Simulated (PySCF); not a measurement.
Identify the compound

Molecular formula: C$_{4}$H$_{8}$N$_{2}$. Simulated spectra:

¹H NMR (300 MHz, computed): δ 6.12 (t, 1H), 6.03 (m, 1H), 6.02 (m, 1H), 2.00 (m, 2H), 1.12 (t, 3H).

¹³C{¹H} NMR (computed): δ 129.3 (CH), 114.0 (CH2), 23.4 (CH2), 14.5 (CH3).

Theory: GFN2-xTB geometry, NMR shieldings at PBE0/pcSseg-1/GIAO, in PySCF 2.14 (a single conformation, equivalent nuclei averaged, non-relativistic, isolated molecule).

Chemical shifts δ = σref − σ; TMS for ¹H, ¹³C, all at this level.

What is the structure?

Results:


- The formula gives 2 degrees of unsaturation (no ring in the answer).
- 4 carbon signals for 4 carbons: no two carbons are equivalent.
- Carbon types of the structure: 1 × CH, 2 × CH2, 1 × CH3, which accounts for all hydrogens.
- δC 129.3, 114.0: C=N carbon.
- δC 23.4: sp3 CH2; a saturated carbon with 2 carbon neighbours and no heteroatom attached.
- δC 14.5: methyl carbon; aliphatic region, no heteroatom directly attached.
- δH 6.12, 6.03, 6.02: hydrogen on a C=N carbon.
- δH 2.00: hydrogen on an sp3 CH2.
- δH 1.12: hydrogen on a methyl carbon.

Structure: `C=N/N=C\CC`.

The shifts were computed for this structure.

Shifts are as computed. Against solution values, carbons near 30 ppm lie about +3 ppm off and those near 130 ppm about +5 ppm. Of 1211 compounds with measured shifts, 218 miss one by over three times the rms of a fit or turn the order of signals round; such compounds aren't used in these exercises. Multiplicities follow the n + 1 count of equivalent neighbours, as no J values were calculated; m marks all less simple cases, F and P coupling included.

The PBE0/pcSseg-1 NMR shielding run behind this (14 atoms in its input) took 18 s (wall time) on one thread of Arm Neoverse V1, with a peak memory of 0.68 GiB. The host was shared with other jobs, which can slow a run.
